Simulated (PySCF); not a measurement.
# One shape, several levels: [C3H3O2]− (SMILES C=CC(=O)[O-])

Wanted: a comparison of 6 runs (HF/STO-3G, HF/def2-SVP, B3LYP/6-31G*, M06-2X/def2-SVP, CCSD/3-21G) of [C3H3O2]−. The job is set up through a Python script.

Program for the calculation: PySCF 2.14.0.

### 1 The molecule

[C3H3O2]−: 8 atoms, total charge -1, spin state singlet. SMILES: `C=CC(=O)[O-]`. Geometry: relaxed at GFN2-xTB. This is one conformer, not always the lowest.

Bond lengths: C1–C2 1.320 Å, C2–C3 1.551 Å, C3–O4 1.244 Å, C3–O5 1.241 Å, C1–H6 1.086 Å, C1–H7 1.079 Å, C2–H8 1.086 Å. Angles: C1–C2–C3 123.3°, C2–C3–O4 114.6°, C2–C3–O5 116.5°, O4–C3–O5 128.8°, C1–C2–H8 121.7°, C3–C2–H8 115.0°, C2–C1–H6 124.1°, C2–C1–H7 119.4°, H6–C1–H7 116.5°.

### 2 Energy and forces at HF/STO-3G (run 1)

The input, input.py:

```python
# C=CC(=O)[O-]
import pyscf.grad
from pyscf import gto, scf

system = gto.M(
    atom='''
C     -1.385963     1.564410     1.090788
C     -0.650066    -0.672743     0.270741
C      1.812342    -1.095021    -1.261317
O      2.197940    -3.323442    -1.900309
O      3.121714     0.803927    -1.683708
H     -3.106785     1.887213     2.162187
H     -0.239031     3.204144     0.694437
H     -1.750151    -2.368507     0.627181
''',
    unit='bohr',
    verbose=4,
    charge=-1,
    basis='sto-3g',
    max_memory=1860,
)

mf = scf.RHF(system)
mf.conv_tol = 1e-10
mf.kernel()
if not mf.converged:
    mf = mf.newton().run(mf.mo_coeff, mf.mo_occ)

etot = mf.e_tot
print('E = %.10f Eh' % etot)
grad = mf.Gradients().kernel()
mf.analyze()
```

Command:

```console
$ OMP_NUM_THREADS=1 python input.py
```

The program printed:

```text
PySCF version 2.14.0

[... 83 lines left out ...]
DFT Exchange-Correlation Energy =      -33.860343529193244
[... 8 lines left out ...]
MO #7   energy= -0.889645249518286 occ= 2
[... 6 lines left out ...]
MO #14  energy= -0.219401464615764 occ= 2
[... 6 lines left out ...]
MO #21  energy= 0.714024952993923  occ= 0
[... 6 lines left out ...]
MO #28  energy= 1.4285392984526    occ= 0
[... 40 lines left out ...]
WARN: System has nonzero charge -1; the dipole moment is origin-dependent.
Location of origin: [0. 0. 0.]

Dipole moment(X, Y, Z, Debye): -5.66556,  2.41495,  3.76979
```

It took 3.9 s on 1 thread of Intel Xeon at 2.50GHz (Skylake/Cascade Lake), shared host; peak memory 0.12 GiB.

### 3 Energy and gradient at HF/def2-SVP (run 2)

The input, job.py:

```python
from pyscf import gto, scf

molecule = gto.Mole()
molecule.atom = '''
C   -0.733420   0.827850   0.577220
C   -0.344000  -0.356000   0.143270
C    0.959050  -0.579460  -0.667460
O    1.163100  -1.758690  -1.005600
O    1.651940   0.425420  -0.890980
H   -1.644040   0.998670   1.144180
H   -0.126490   1.695560   0.367480
H   -0.926140  -1.253360   0.331890
'''
molecule.spin = 0
molecule.basis = 'def2-svp'
molecule.charge = -1
molecule.max_memory = 1860
molecule.verbose = 3
molecule.build()

mf = scf.RHF(molecule)
mf.conv_tol = 1e-10
mf.kernel()
if not mf.converged:
    mf = mf.newton().run(mf.mo_coeff, mf.mo_occ)

etot = mf.e_tot
print('E = %.10f Eh' % etot)
grad = mf.nuc_grad_method().kernel()
mf.analyze()
```

Command:

```console
$ OMP_NUM_THREADS=1 python job.py
```

The program printed:

```text
converged SCF energy = -264.872619528223
[... 19 lines left out ...]
MO #10  energy= -0.510297358941957 occ= 2
[... 14 lines left out ...]
MO #25  energy= 0.597980601914239  occ= 0
[... 14 lines left out ...]
MO #40  energy= 1.1512610157817    occ= 0
[... 14 lines left out ...]
MO #55  energy= 2.08688170286395   occ= 0
[... 14 lines left out ...]
MO #70  energy= 2.98318866616645   occ= 0
[... 14 lines left out ...]
MO #85  energy= 4.37545000946906   occ= 0
[... 10 lines left out ...]
WARN: System has nonzero charge -1; the dipole moment is origin-dependent.
Location of origin: [0. 0. 0.]

Dipole moment(X, Y, Z, Debye): -6.62140,  2.83013,  4.40792
```

Wall time 15 s (1 thread of Intel Xeon at 2.50GHz (Skylake/Cascade Lake), shared host); peak memory 0.17 GiB.

Runs 3 to 5 aren't shown in full; the table further down has their settings and results.

### 4 The energy at CCSD/3-21G (run 6)

The input, calc.py:

```python
from pyscf import gto, scf, cc

mol = gto.Mole()
mol.atom = '''
C       -0.733420       0.827850       0.577220
C       -0.344000      -0.356000       0.143270
C        0.959050      -0.579460      -0.667460
O        1.163100      -1.758690      -1.005600
O        1.651940       0.425420      -0.890980
H       -1.644040       0.998670       1.144180
H       -0.126490       1.695560       0.367480
H       -0.926140      -1.253360       0.331890
'''
mol.verbose = 4
mol.basis = '3-21g'
mol.charge = -1
mol.max_memory = 1860
mol.build()

myscf = scf.RHF(mol)
myscf.conv_tol = 1e-10
myscf.kernel()
if not myscf.converged:
    myscf = myscf.newton().run(myscf.mo_coeff, myscf.mo_occ)

mycc = cc.CCSD(myscf, frozen=5)
mycc.kernel()
energy = mycc.e_tot
print(f'total energy: {energy:.8f} hartree')
myscf.analyze()
```

Command:

```console
$ OMP_NUM_THREADS=1 python calc.py
```

The program printed:

```text
PySCF version 2.14.0

[... 97 lines left out ...]
Nuclear Repulsion Energy =             152.986137479667207
[... 12 lines left out ...]
MO #7   energy= -1.04571282931195  occ= 2
[... 10 lines left out ...]
MO #18  energy= -0.157919188303461 occ= 2
[... 10 lines left out ...]
MO #29  energy= 1.10072367217992   occ= 0
[... 10 lines left out ...]
MO #40  energy= 1.71886324400816   occ= 0
[... 10 lines left out ...]
MO #51  energy= 4.09364909967122   occ= 0
[... 63 lines left out ...]
WARN: System has nonzero charge -1; the dipole moment is origin-dependent.
Location of origin: [0. 0. 0.]

Dipole moment(X, Y, Z, Debye): -6.53054,  2.79943,  4.34749
```

Wall time 8.1 s (1 thread of Intel Xeon at 2.50GHz (Skylake/Cascade Lake), shared host); peak memory 0.17 GiB.

### 5 The series

```csv
run,level,integration grid,Cartesian functions,energy (Eh),HOMO energy (eV),LUMO energy (eV),HOMO–LUMO gap (eV),wall time
1,HF/STO-3G,–,no,-261.406964,1.79,13.72,11.93,3.9 s
2,HF/def2-SVP,–,no,-264.872620,-4.71,8.46,13.17,15 s
3,B3LYP/6-31G* (spherical functions),5,no,-266.576881,-0.05,4.91,4.96,58 s
4,B3LYP/6-31G* (Cartesian functions),5,yes,-266.582301,-0.07,4.90,4.97,60 s
5,M06-2X/def2-SVP,5,no,-266.276669,-2.36,5.64,7.99,94 s
6,CCSD/3-21G,–,no,-264.093089,-3.72,8.95,12.68,8.1 s
```

### 6 Results

| quantity | value |
| --- | --- |
| run 6: total energy | -264.09309 Eh |
| run 6: HOMO energy (Hartree–Fock orbitals) | -3.72 eV |
| run 6: LUMO energy (Hartree–Fock orbitals) | 8.95 eV |
| run 6: HOMO–LUMO gap (to an unbound level, set by the basis) | 12.68 eV |
| run 6: correlation energy (5 core orbitals frozen) | -519.4 mEh |
| run 6: T1 diagnostic | 0.017 |

Over runs 1, 2, 3, 4, 5 the HOMO–LUMO gap runs from 4.96 eV (B3LYP/6-31G*) to 13.17 eV (HF/def2-SVP). The two ends differ in method and basis. The empty levels of an anion lie above zero and hang on the basis. Totals of different functionals can't be ranked against each other. In run 1 the basis is minimal, so the values are rough. All runs together took 4 min, the longest 94 s.
